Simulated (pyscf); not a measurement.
HO–Sb(OH)–OH (SMILES [OH][Sb]([OH])[OH]) + NH₃ (SMILES N) -> H₂N–Sb(OH)–OH (SMILES [NH2][Sb]([OH])[OH]) + H₂O (SMILES O), a four-centre exchange (singlet surface; O–Sb, H–N broken, N–Sb, H–O formed). Single points on ωB97X-D3(BJ)/def2-SVP structures (PySCF, gas phase). Energies in kJ/mol from the separated reactants.

Small-basis levels: PySCF, no dispersion term, spherical d functions. AM1 to PM7: differences of heats of formation from MOPAC, which are fitted to 298 K values and so differ in kind from electronic energies by zero-point and thermal terms. GFN2-xTB: tblite. Cost: rough CPU time at the saddle relative to B3LYP/6-31G*+LANL2DZ, from one job on a shared machine.

```csv
level,barrier,reaction energy,cost
HF/6-31G*+LANL2DZ,111.0,+45.9,0.1
MP2/6-31G*+LANL2DZ,50.7,+47.8,0.1
SVWN5/6-31G*+LANL2DZ,-42.9,+36.9,1
BP86/6-31G*+LANL2DZ,21.1,+41.6,1
B3LYP/LANL2DZ,-1.3,+34.6,0.9
PBE/def2-SVP,3.4,+37.4,3
B3LYP/def2-SVP,31.0,+39.6,2
GFN2-xTB,88.6,+38.7,–
PM7,173.1,+48.8,–
ωB97M-D3(BJ)/def2-TZVP,59.4,+36.0,–
```

Against the last row the barrier runs from -102.3 (SVWN5/6-31G*+LANL2DZ) to +113.7 kJ/mol (PM7). At SVWN5/6-31G*+LANL2DZ, BP86/6-31G*+LANL2DZ, B3LYP/LANL2DZ, PBE/def2-SVP, B3LYP/def2-SVP this geometry lies under one side, so the entry may be no barrier of that level: it is a single point on another level's saddle. ωB97M-D3(BJ)/def2-TZVP has limits of its own. On the reactant side the descent ends in an adduct with a N–Sb contact, 53.2 kJ/mol under the separated species and 106.8 kJ/mol under the saddle at ωB97X-D3(BJ)/def2-TZVP. On the product side the descent ends in a bound adduct, 38.2 kJ/mol under the separated species and 57.4 kJ/mol under the saddle at ωB97X-D3(BJ)/def2-TZVP. What is counted as formed (N–Sb) is already present as a longer contact in the reactant adduct; forming that adduct is a step of its own. One saddle was located; it need not be the lowest between these sides. In the def2 sets elements past Kr carry core potentials, without spin-orbit coupling.
